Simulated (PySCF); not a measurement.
C₃H₄N₂, SMILES c1cn[nH]c1, point group Cs.

Force field and properties: B3LYP/pcSseg-1 (PySCF, grid level 2). Vibrational terms come from second-order perturbation theory with semi-diagonal cubic constants, by steps of ±0.6 along the normal coordinates of each isotopologue. The parent has the commonest isotopes.

Equilibrium geometry (Å):

| atom | x | y | z |
| --- | --- | --- | --- |
| C1 | 0.5231 | 0.8468 | 0.2234 |
| C2 | 1.1734 | -0.3596 | -0.1213 |
| N3 | 0.3072 | -1.3318 | -0.3896 |
| N4 | -0.8982 | -0.7552 | -0.2188 |
| C5 | -0.8214 | 0.5495 | 0.1486 |
| H6 | 0.9696 | 1.7950 | 0.4879 |
| H7 | 2.2357 | -0.5598 | -0.1849 |
| H8 | -1.7297 | -1.3079 | -0.3692 |
| H9 | -1.7055 | 1.1470 | 0.3232 |

An isotope shift is δ(isotopologue) − δ(parent), that is, the negative of the change in the averaged GIAO shielding; n counts bonds from the nearest label (0: the labelled atom itself). These are computed values; those of heavy atoms are rounded to 5 ppb, about the numerical noise. One-bond deuterium shifts of ¹³C at such levels come out too large, by a quarter to a half.

What isotope shifts arise with ²H at 7?


```
nucleus  n  0 K (ppb)  500 K (ppb)
     H7  0        -82          -71
     C2  1       -300         -275
     C1  2       -170         -105
     N3  2       -285         -160
     N4  3       -120          -65
     C5  3         -5            0
     H6  3         -2            0
     H8  4         -4           -2
     H9  4         -1           -1
```

What isotope shifts arise with ²H at 8?


```
nucleus  n  0 K (ppb)  500 K (ppb)
     H8  0        -79          -78
     N4  1       -720         -725
     N3  2       -670         -380
     C5  2       -345         -180
     C1  3        -50           -5
     C2  3       -115          -35
     H9  3         -4           -1
     H6  4         -3           -1
     H7  4         -5           -2
```

Run time: the PySCF run behind this (9 atoms in its input) took 21 min on one thread of Intel Xeon Platinum 8488C, with a peak memory of 0.57 GiB. The host was shared with other jobs, which can slow a run.
